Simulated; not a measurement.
CaCl2 (Pnnm, No. 58), treated with PBE-D3(BJ) (PAW).

Run with plane-wave cutoff 500 eV, scalar-relativistic PAW data made under PBE.

Computed at the level's own relaxed cell.

Q: Give the computed volume per atom.

A: 
* **volume per atom**: 27.33 Å³/atom

Computed values are for the static lattice.

The program is a first-principles code.
